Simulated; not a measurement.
Species: trichloro(fluoro)methane, CCl₃F, charge 0, multiplicity 1. SMILES: FC(Cl)(Cl)Cl
Geometry: optimised at B3LYP-D3(BJ)/def2-TZVP.


Quantity: enthalpy of formation at 298 K (from the atomisation energy, B3LYP-D3(BJ)/def2-TZVP harmonic zero-point and thermal terms from the program, and the atoms' enthalpies of formation in the G2/97 table; no spin-orbit terms, and no core term in the frozen-core levels), in kcal/mol. Cores are frozen in the correlated levels unless marked. UHF or UKS for open shells. Spin-orbit coupling is left out. Non-relativistic. The coupled-cluster limit lacks core correlation, which all-electron functionals hold. CBS(X,Y): correlation extrapolated as X^-3; Hartree-Fock from the larger set (for Q and 5 zeta extrapolated as (X+1)exp(-9√X)). [CCSD(T)-MP2]/basis is that difference in the basis named.

Measured: -69.5 kcal/mol (Active Thermochemical Tables 1.112 (ions: stationary electron), as tabulated in the package chemicals); it holds spin-orbit and relativistic effects, which these rows lack, and core correlation, which the frozen-core levels lack.

```
level                                                                 program  enthalpy of formation at 298 K (kcal/mol)  error against measurement
-------------------------------------------------------------  --------------  -----------------------------------------  -------------------------
HF/STO-3G                                                             unnamed                                       67.0                      136.5
BLYP-D4/def2-TZVPD                                            unnamed + dftd4                                      -70.8                       -1.3
PBE0/STO-3G                                                           unnamed                                      -89.4                      -19.9
B2GP-PLYP-D3(BJ)/def2-TZVPD                                   unnamed + dftd3                                      -64.5                        5.0
RPA@PBE/cc-pV(Q+d)Z                                                   unnamed                                      -26.8                       42.7
MP2/6-31G                                                             unnamed                                       41.4                      110.9
MP2/cc-pwCVTZ                                                         unnamed                                      -79.3                       -9.8
MP2/aug-cc-pV(Q+d)Z                                                   unnamed                                      -91.8                      -22.3
MP2/cc-pV(5+d)Z                                                       unnamed                                      -92.9                      -23.4
SCS-MP2/STO-3G                                                        unnamed                                        6.6                       76.1
CCSD(T)/6-31G                                                         unnamed                                       46.8                      116.3
CCSD(T)/aug-cc-pV(D+d)Z                                               unnamed                                      -40.0                       29.5
CCSD(T)/cc-pV(T+d)Z                                                   unnamed                                      -53.8                       15.7
RI-MP2/CBS(cc-pV(T+d)Z,cc-pV(Q+d)Z)+[CCSD(T)-MP2]/cc-pV(D+d)Z         unnamed                                      -74.0                       -4.5
CCSD(T)/CBS(cc-pV(Q+d)Z,cc-pV(5+d)Z)                                  unnamed                                      -71.8                       -2.3
```
